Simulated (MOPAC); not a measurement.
# H3PO4 (SMILES O=P(O)(O)O): PM7, part 2 of 2

MOPAC 23.2.5. The steps go on from the part before.

### Step 3. The doublet cation: a single-point energy at PM7

calc.mop reads:

```
PM7 DISP 1SCF CHARGE=1 DOUBLET AUX(PRECISION=9) THREADS=1
PM7 energy

O     -1.256080 1     0.483419 1     1.006989 1
P     -0.192714 1     0.084569 1     0.107653 1
O      1.240461 1    -0.214533 1     0.761639 1
O      0.083662 1     1.157086 1    -1.027295 1
O     -0.368600 1    -1.244321 1    -0.760280 1
H      1.382649 1     0.386469 1     1.569351 1
H      0.762853 1     0.766073 1    -1.695260 1
H     -0.231838 1    -2.055471 1    -0.148171 1
```

Command:

```bash
$ mopac calc.mop
```

calc.out:

```text
MOPAC v23.2.5
PM7 CALCULATION RESULTS

 *  PM7        - The PM7 Hamiltonian to be used
 *  DOUBLET    - SPIN STATE DEFINED AS A DOUBLET
 *
 *
 *
 *                 CHARGE ON SYSTEM = +1
 *
 *
 *
 *  1SCF       - DO 1 SCF AND THEN STOP
 *  THREADS=1  - MULTI-THREADING NOT USED
 *  AUX        - OUTPUT AUXILIARY INFORMATION
 *  DISP       - PRINT DISPERSION AND HYDROGEN BOND ENERGIES
PM7 DISP 1SCF CHARGE=1 DOUBLET AUX(PRECISION=9) THREADS=1
 PM7 energy

   ATOM   CHEMICAL          X               Y               Z
  NUMBER   SYMBOL      (ANGSTROMS)     (ANGSTROMS)     (ANGSTROMS)

     1       O         -1.25608000  *   0.48341900  *   1.00698900  *
     2       P         -0.19271400  *   0.08456900  *   0.10765300  *
     3       O          1.24046100  *  -0.21453300  *   0.76163900  *
     4       O          0.08366200  *   1.15708600  *  -1.02729500  *
     5       O         -0.36860000  *  -1.24432100  *  -0.76028000  *
     6       H          1.38264900  *   0.38646900  *   1.56935100  *
     7       H          0.76285300  *   0.76607300  *  -1.69526000  *
     8       H         -0.23183800  *  -2.05547100  *  -0.14817100  *

          CARTESIAN COORDINATES

    NO.       ATOM           X           Y           Z

     1         O         -1.2561      0.4834      1.0070
     2         P         -0.1927      0.0846      0.1077
     3         O          1.2405     -0.2145      0.7616
     4         O          0.0837      1.1571     -1.0273
     5         O         -0.3686     -1.2443     -0.7603
     6         H          1.3826      0.3865      1.5694
     7         H          0.7629      0.7661     -1.6953
     8         H         -0.2318     -2.0555     -0.1482

           Empirical Formula: H3 O4 P  =     8 atoms

      MOLECULAR POINT GROUP   :   C1

 DOUBLET STATE CALCULATION

          UHF CALCULATION, NO. OF ALPHA ELECTRONS =   16
                           NO. OF BETA  ELECTRONS =   15

 -------------------------------------------------------------------------------
 PM7 DISP 1SCF CHARGE=1 DOUBLET AUX(PRECISION=9) THREADS=1
 PM7 energy

     1SCF WAS SPECIFIED, SO BFGS WAS NOT USED
     SCF FIELD WAS ACHIEVED

                              PM7 CALCULATION

          FINAL HEAT OF FORMATION =        -36.71938 KCAL/MOL =    -153.63390 KJ/MOL

          TOTAL ENERGY            =     -32087.49577 KCAL/MOL = ELECTRONIC ENERGY + CORE-CORE REPULSION
          ENERGY OF ATOMS         =      32050.98464 KCAL/MOL
                              SUM =        -36.51113 KCAL/MOL
          DISPERSION ENERGY       =         -0.20825 KCAL/MOL
                              SUM =        -36.71938 KCAL/MOL = FINAL HEAT OF FORMATION

          TOTAL ENERGY            =      -1391.44551 EV
          ELECTRONIC ENERGY       =      -3672.33579 EV
          CORE-CORE REPULSION     =       2280.89028 EV
          COSMO AREA              =        103.57 SQUARE ANGSTROMS
          COSMO VOLUME            =         86.80 CUBIC ANGSTROMS

          IONIZATION POTENTIAL    =         16.350966 EV
          ALPHA SOMO LUMO (EV)    =        -16.416 -5.519
          BETA  SOMO LUMO (EV)    =        -16.351 -8.824
          NO. OF ALPHA ELECTRONS  =         16
          NO. OF BETA  ELECTRONS  =         15
          MOLECULAR WEIGHT        =         97.9951         POINT GROUP:  C1

          MOLECULAR DIMENSIONS (Angstroms)

            Atom       Atom       Distance
            H     8    H     6     3.39404
            H     7    O     1     3.37885
            O     4    O     3     2.34902

          SCF CALCULATIONS        =          1

          WALL-CLOCK TIME         =      0.023 SECONDS
          COMPUTATION TIME        =      0.026 SECONDS

   ATOM   CHEMICAL          X               Y               Z
  NUMBER   SYMBOL      (ANGSTROMS)     (ANGSTROMS)     (ANGSTROMS)

     1       O         -1.25608000  *   0.48341900  *   1.00698900  *
     2       P         -0.19271400  *   0.08456900  *   0.10765300  *
     3       O          1.24046100  *  -0.21453300  *   0.76163900  *
     4       O          0.08366200  *   1.15708600  *  -1.02729500  *
     5       O         -0.36860000  *  -1.24432100  *  -0.76028000  *
     6       H          1.38264900  *   0.38646900  *   1.56935100  *
     7       H          0.76285300  *   0.76607300  *  -1.69526000  *
     8       H         -0.23183800  *  -2.05547100  *  -0.14817100  *

                             CARTESIAN COORDINATES

   1    O       -1.256080000     0.483419000     1.006989000
   2    P       -0.192714000     0.084569000     0.107653000
   3    O        1.240461000    -0.214533000     0.761639000
   4    O        0.083662000     1.157086000    -1.027295000
   5    O       -0.368600000    -1.244321000    -0.760280000
   6    H        1.382649000     0.386469000     1.569351000
   7    H        0.762853000     0.766073000    -1.695260000
   8    H       -0.231838000    -2.055471000    -0.148171000

           Empirical Formula: H3 O4 P  =     8 atoms

      MOLECULAR POINT GROUP   :   C1

          ALPHA EIGENVALUES
 -51.85386 -38.32424 -36.17911 -35.66408 -31.06478 -23.54369 -22.81590 -21.97323
 -21.25250 -19.52604 -18.45492 -18.09039 -17.83808 -16.97142 -16.66718 -16.41568
  -5.51922  -4.22934  -3.95198  -3.65872   0.22292   0.56634   0.95152  96.17423
  96.34224  96.64916  97.26360  97.58257

           BETA EIGENVALUES
 -51.68300 -35.76556 -35.62556 -35.55047 -29.77437 -23.35891 -22.60741 -21.40793
 -20.35877 -18.23890 -17.84749 -17.76717 -16.53196 -16.37927 -16.35097  -8.82390
  -5.10290  -3.88490  -3.49429  -3.22546   0.31465   0.57759   0.96753  96.26739
  96.45968  96.73493  97.28562  97.71017

              NET ATOMIC CHARGES AND DIPOLE CONTRIBUTIONS

  ATOM NO.   TYPE          CHARGE      No. of ELECS.   s-Pop       p-Pop       d-Pop
    1          O           0.163403        5.8366     1.88951     3.94709
    2          P           0.673845        4.3262     1.64384     2.51723     0.16509
    3          O          -0.296292        6.2963     1.83870     4.45759
    4          O          -0.285110        6.2851     1.83624     4.44887
    5          O          -0.295546        6.2955     1.84080     4.45474
    6          H           0.340423        0.6596     0.65958
    7          H           0.358135        0.6419     0.64186
    8          H           0.341141        0.6589     0.65886
 DIPOLE           X         Y         Z       TOTAL
 POINT-CHG.     0.661    -0.504     1.813     1.994
 HYBRID         0.172    -0.126     0.224     0.309
 SUM            0.833    -0.630     2.037     2.289

          ATOMIC ORBITAL ELECTRON POPULATIONS

     Atom    s        px        py        pz      x^2-y^2     xz        z^2       yz        xy
    1  O   1.88951   1.03183   1.76936   1.14590
    2  P   1.64384   0.84067   0.82668   0.84988   0.03339   0.03837   0.03199   0.03127   0.03008
    3  O   1.83870   1.28781   1.62092   1.54886
    4  O   1.83624   1.65069   1.32452   1.47366
    5  O   1.84080   1.85724   1.31282   1.28469
    6  H   0.65958
    7  H   0.64186
    8  H   0.65886

                    (SZ)    =    0.500000
                    (S**2)  =    0.762982

          ATOMIC ORBITAL SPIN POPULATIONS

    Atom   Total    s     px     py     pz   x^2-y^2  xz     z^2    yz     xy
         Atomic
    1  O  0.8676  0.017  0.412  0.019  0.420
    2  P -0.0891 -0.004 -0.039 -0.013 -0.037  0.002 -0.000  0.002  0.000 -0.000
    3  O  0.2017 -0.003  0.185  0.008  0.011
    4  O -0.0035 -0.001  0.002  0.008 -0.011
    5  O  0.0343 -0.002  0.003  0.012  0.021
    6  H -0.0070 -0.007
    7  H -0.0017 -0.002
    8  H -0.0024 -0.002

 *                    *
 * JOB ENDED NORMALLY *
 *                    *

 TOTAL JOB TIME:             0.04 SECONDS

 == MOPAC DONE ==
```

Wall time 0.04 s (1 thread of Arm Neoverse V1, shared host).

### Step 4. Summary of results

The summary covers parts 1 to 2.

At PM7:

| quantity | value |
| --- | --- |
| run 2, PM7: heat of formation | -258.1 kcal/mol |
| run 2, PM7: lowest harmonic wavenumber | 116 cm⁻¹ |
| run 2, PM7: highest harmonic wavenumber | 2777 cm⁻¹ |
| run 2, PM7: zero-point energy | 107.7 kJ/mol |
| doublet cation: total energy | -51.13468 Eh |
| doublet cation: HOMO energy (over α and β) | -16.35 eV |
| doublet cation: LUMO energy (over α and β) | -8.82 eV |
| doublet cation: dispersion energy | -0.87 kJ/mol |
| doublet cation: heat of formation | -36.7 kcal/mol |
| doublet cation: ⟨S²⟩ | 0.763 |
| vertical ionisation energy (to the doublet cation) | 9.602 eV |

Removing an electron at fixed nuclei costs 9.60 eV (926 kJ/mol). All 18 modes (run 2, PM7) are real, so the shape is a minimum at this level.
